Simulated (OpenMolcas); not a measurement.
# CH4O (methanol) at 6 levels

We compute a comparison of 6 runs (B2PLYP/def2-TZVP, BHLYP/def2-TZVP, PBE0/def2-TZVP, revPBE/def2-TZVP, MP2/def2-TZVP, CCSD(T)/def2-TZVP) of CH4O (methanol). 

Program for the calculation: OpenMolcas 26.06.

**1. Starting point**

The species is CH4O (6 atoms), meant as a singlet with charge 0. SMILES: `CO`. The coordinates come from a PBE0-D4/def2-TZVP relaxation.

Bond lengths: C1–O2 1.409 Å, C1–H3 1.090 Å, C1–H4 1.097 Å, C1–H5 1.097 Å, O2–H6 0.959 Å. Angles: C1–O2–H6 108.5°, O2–C1–H3 107.0°, O2–C1–H4 112.4°, O2–C1–H5 112.4°, H3–C1–H4 108.1°, H3–C1–H5 108.1°, H4–C1–H5 108.6°.

**2. The energy at B2PLYP/def2-TZVP (run 1)**

calc.input reads:

```
&GATEWAY
 BasLib=$CurrDir
 Coord
 6
 bohr
 C     -0.16705179    -0.39192920    -0.52099749
 O     -0.31180481     0.59809832     1.94660688
 H     -1.63404618    -1.83001078    -0.68200216
 H      1.66069132    -1.29181678    -0.90555676
 H     -0.51532831     1.04766416    -1.97174024
 H      0.96772875     1.86799427     2.13368977
 Basis=def2-TZVP
 Group=NoSym

&SEWARD
 GridInput
 Grid=UltraFine
 End of Grid

&SCF
 KSDFT=B2PLYP_SCF
 Thresholds=1e-10 1e-07 1e-07 1e-05
 PrOrbitals=1

&MBPT2
 Frozen=2
```

The basis set def2-TZVP is read from a file made from the Basis Set Exchange's data (not shown).

On the command line:

```
export MOLCAS_MEM=1860
pymolcas calc.input > calc.log
```

Log:

```text
--- Start Module: gateway ---
[...]
--- Stop Module: gateway /rc=_RC_ALL_IS_WELL_ ---
[...]
      Basis functions           86
[...]
--- Start Module: scf ---
[...]
       Convergence after  11 Iterations
[...]
::    Total KS-DFT energy                            -115.5420503829
[...]
      Total spin, S                                     0.0000000000
[...]
      Total electronic charge=   18.000000
      Total            charge=   -0.000000
[...]
      Dipole Moment (debye):
      Origin of the operator (angstrom)=   -0.1076    0.0769    0.3874
                   X=  1.1633E+00               Y=  5.3607E-01               Z= -1.1866E+00           Total=  1.7461E+00
      Quadrupole Moment (debye*angstrom):
[...]
--- Stop Module: scf /rc=_RC_ALL_IS_WELL_ ---
[...]
--- Start Module: mbpt2 ---
[...]
 ###    WARNING: MP2 implementation intended for RHF references only         ###
 ###############################################################################
MBPT2 WARNING: Reference function according to RunFile:KS-DFT
I'll assume you know what you're doing and continue
WARNING!
Default frozen orbitals as non valence orbitals is overwritten by user input.
Default values:   2
[...]
       Reference weight ( Cref**2 )         =        0.85881
::    Total MBPT2 energy                             -116.0394815839
[...]
      Total MBPT2 calculations                           0.19      0.22
--- Stop Module: mbpt2 /rc=_RC_ALL_IS_WELL_ ---
[...]
```

It took 18 s on 1 thread of Arm Neoverse V1, shared host; peak memory 0.47 GiB.

**3. Energy and forces at BHLYP/def2-TZVP (run 2)**

calc.input reads:

```
>>> EXPORT MOLCAS_PRINT=2

&GATEWAY
  BASLIB
  $CurrDir
  COORD
  6
  angstrom
  C       -0.088400      -0.207400      -0.275700
  O       -0.165000       0.316500       1.030100
  H       -0.864700      -0.968400      -0.360900
  H        0.878800      -0.683600      -0.479200
  H       -0.272700       0.554400      -1.043400
  H        0.512100       0.988500       1.129100
  BASIS
  def2-TZVP
  GROUP
  NoSym

&SEWARD
  GRIDINPUT
  Grid=UltraFine
  End of Grid

&SCF
  KSDFT
  HYB_GGA_XC_BHANDHLYP
  THRESHOLDS
  1e-10 1e-07 1e-07 1e-05
  PRORBITALS
  1 2

&ALASKA
```

The basis set def2-TZVP is read from a file made from the Basis Set Exchange's data (not shown).

On the command line:

```
export MOLCAS_MEM=1860
pymolcas calc.input > calc.log
```

Log:

```text
--- Start Module: gateway ---
[...]
--- Stop Module: gateway /rc=_RC_ALL_IS_WELL_ ---
[...]
      Basis functions           86
[...]
--- Start Module: scf ---
[...]
       Convergence after  12 Iterations
[...]
::    Total KS-DFT energy                            -115.7043991329
[...]
      Total spin, S                                     0.0000000000
[...]
      Total electronic charge=   18.000000
      Total            charge=   -0.000000
[...]
      Dipole Moment (debye):
      Origin of the operator (angstrom)=   -0.1076    0.0769    0.3874
                   X=  1.1652E+00               Y=  5.3525E-01               Z= -1.1923E+00           Total=  1.7509E+00
      Quadrupole Moment (debye*angstrom):
[...]
--- Stop Module: scf /rc=_RC_ALL_IS_WELL_ ---
[...]
--- Start Module: alaska ---
[...]
 *              Molecular gradients               *
 **************************************************
  Irreducible representation: a
 ------------------------------------------------------------------------------------------
                              X                       Y                       Z
 ------------------------------------------------------------------------------------------
  C1                1.42949835628164E-03    2.78985482855121E-03    3.19958167416878E-03
  O2               -7.91713009399730E-03   -5.27301043266803E-03    4.47838930820410E-03
  H3               -4.19895340152276E-03   -4.17916447391109E-03   -5.72759099312314E-04
  H4                5.22306515462256E-03   -3.05758844928516E-03   -1.87567340733796E-03
  H5               -1.11527421193408E-03    3.75812310818091E-03   -4.97914988821124E-03
  H6                6.57879419654428E-03    5.96178541911740E-03   -2.50388587511807E-04
 ------------------------------------------------------------------------------------------
[...]
```

It took 25 s on 1 thread of Arm Neoverse V1, shared host; peak memory 0.47 GiB.

Runs 3 to 4 aren't shown in full; the table further down has their settings and results.

**4. A single-point energy at MP2/def2-TZVP (run 5)**

test.input reads:

```
&GATEWAY
 BasLib = $CurrDir
 Coord
 6
 angstrom
 C       -0.088400      -0.207400      -0.275700
 O       -0.165000       0.316500       1.030100
 H       -0.864700      -0.968400      -0.360900
 H        0.878800      -0.683600      -0.479200
 H       -0.272700       0.554400      -1.043400
 H        0.512100       0.988500       1.129100
 Basis = def2-TZVP
 Group = NoSym

&SEWARD

&SCF
 Thresholds = 1e-10 1e-07 1e-07 1e-05
 PrOrbitals = 0

&MBPT2
 Frozen = 2
```

The basis set def2-TZVP is read from a file made from the Basis Set Exchange's data (not shown).

On the command line:

```
export MOLCAS_MEM=1860
pymolcas test.input > test.log
```

Log:

```text
--- Start Module: gateway ---
[...]
--- Stop Module: gateway /rc=_RC_ALL_IS_WELL_ ---
[...]
      Basis functions           86
[...]
--- Start Module: scf ---
[...]
       Convergence after  12 Iterations
[...]
::    Total SCF energy                               -115.0923847567
[...]
      Total spin, S                                     0.0000000000
[...]
      Total electronic charge=   18.000000
      Total            charge=   -0.000000
[...]
      Dipole Moment (debye):
      Origin of the operator (angstrom)=   -0.1076    0.0769    0.3874
                   X=  1.1977E+00               Y=  5.3945E-01               Z= -1.2492E+00           Total=  1.8127E+00
      Quadrupole Moment (debye*angstrom):
[...]
--- Stop Module: scf /rc=_RC_ALL_IS_WELL_ ---
[...]
--- Start Module: mbpt2 ---
[...]
WARNING!
Default frozen orbitals as non valence orbitals is overwritten by user input.
Default values:   2
[...]
       Reference weight ( Cref**2 )         =        0.90121
::    Total MBPT2 energy                             -115.5075440215
[...]
      Total MBPT2 calculations                           0.21      0.22
--- Stop Module: mbpt2 /rc=_RC_ALL_IS_WELL_ ---
[...]
```

It took 6 s on 1 thread of Arm Neoverse V1, shared host; peak memory 0.47 GiB.

**5. A single-point energy at CCSD(T)/def2-TZVP (run 6)**

run.inp reads:

```
* CH4O CCSD(T)

&GATEWAY
 BasLib=$CurrDir
 Coord
 6
 angstrom
 C       -0.088400      -0.207400      -0.275700
 O       -0.165000       0.316500       1.030100
 H       -0.864700      -0.968400      -0.360900
 H        0.878800      -0.683600      -0.479200
 H       -0.272700       0.554400      -1.043400
 H        0.512100       0.988500       1.129100
 Basis=def2-TZVP
 Group=NoSym

&SEWARD

&SCF
 Thresholds=1e-10 1e-07 1e-07 1e-05
 PrOrbitals=1 2

&RASSCF
 FileOrb=$Project.ScfOrb
 Spin=1
 Nactel=0 0 0
 Inactive=9
 Ras2=0
 OutOrbitals=Canonical
 OrbListing=NoCore

&MOTRA
 JobIph
 Frozen=2

&CCSDT
 CCT
 Triples=2
 Iterations=80
 Accuracy=1e-08
 Extrapolation=5 4
```

The basis set def2-TZVP is read from a file made from the Basis Set Exchange's data (not shown).

On the command line:

```
export MOLCAS_MEM=1860
pymolcas run.inp > run.log
```

Log:

```text
--- Start Module: gateway ---
[...]
--- Stop Module: gateway /rc=_RC_ALL_IS_WELL_ ---
[...]
      Basis functions           86
[...]
       Convergence after  12 Iterations
[...]
::    Total SCF energy                               -115.0923847567
[...]
      Total spin, S                                     0.0000000000
[...]
      Number of active orbitals                  0
[...]
      Spin quantum number                      0.0
[...]
      Active orbitals                            0
[...]
      Number of CSFs                             1
[...]
      Number of root(s) required                 1
[...]
      Convergence after  4 iterations
[...]
      Natural orbitals and occupation numbers for root  1
      ************************************************************************************************************************
      *                                                    Final results                                                     *
      ************************************************************************************************************************
[...]
::    RASSCF root number  1 Total energy:   -115.09238476
[...]
      Total electronic charge=   18.000000
      Total            charge=   -0.000000
[...]
      Dipole Moment (debye):
      Origin of the operator (angstrom)=   -0.1076    0.0769    0.3874
                   X=  1.1977E+00               Y=  5.3945E-01               Z= -1.2492E+00           Total=  1.8127E+00
      Quadrupole Moment (debye*angstrom):
[...]
--- Start Module: motra ---
[...]
--- Stop Module: motra /rc=_RC_ALL_IS_WELL_ ---
[...]
--- Start Module: ccsdt ---
[...]
      Convergence after                    14  Iterations
      Total energy (diff) :    -115.52798229       0.00000000
[...]
 METHOD                       : CCSD+T(CCSD)+<T3(1)WT1> = CCSD(T)
[...]
       CCSD     =      -115.5279822888461
[...]
```

Wall time 26 s (1 thread of Arm Neoverse V1, shared host); peak memory 0.47 GiB.

**6. All runs side by side**

```csv
run,level,task,frozen core orbitals,energy (Eh),dipole moment (D) of the reference,HOMO energy (eV),LUMO energy (eV),wall time
1,B2PLYP/def2-TZVP,energy,2,-115.676357,1.75,-9.55,1.97,18 s
2,BHLYP/def2-TZVP,gradient,–,-115.704399,1.75,-9.58,1.70,25 s
3,PBE0/def2-TZVP,gradient,–,-115.637263,1.67,-7.88,1.11,25 s
4,revPBE/def2-TZVP,gradient,–,-115.733449,1.58,-6.11,0.27,27 s
5,MP2/def2-TZVP,energy,2,-115.507544,1.81,-12.23,3.74,6 s
6,CCSD(T)/def2-TZVP,energy,2,-115.541829,1.81,-12.23,3.74,26 s
```

**7. Results**

| quantity | value |
| --- | --- |
| run 6: total energy | -115.54183 Eh |
| run 6: dipole moment (mean-field density) | 1.81 D |
| run 6: HOMO energy (Hartree–Fock orbitals) | -12.23 eV |
| run 6: LUMO energy (Hartree–Fock orbitals) | 3.74 eV |
| run 6: HOMO–LUMO gap (Hartree–Fock orbitals) | 15.97 eV |
| run 6: correlation energy (2 core orbitals frozen) | -449.4 mEh |
| run 6: (T) correction | -13.85 mEh |

What this shows: Over runs 1, 2, 3, 4 the dipole moment (its size) runs from 1.58 D (revPBE/def2-TZVP) to 1.75 D (BHLYP/def2-TZVP). Over runs 1, 2, 3, 4 the HOMO–LUMO gap runs from 6.38 eV (revPBE/def2-TZVP) to 11.52 eV (B2PLYP/def2-TZVP). A double hybrid's value is that of its SCF part. For B2PLYP the log adds the whole second-order term; the table takes 0.27 of it, as the functional is defined. Totals of different functionals can't be ranked against each other. All runs together took 2.1 min, the longest 27 s.
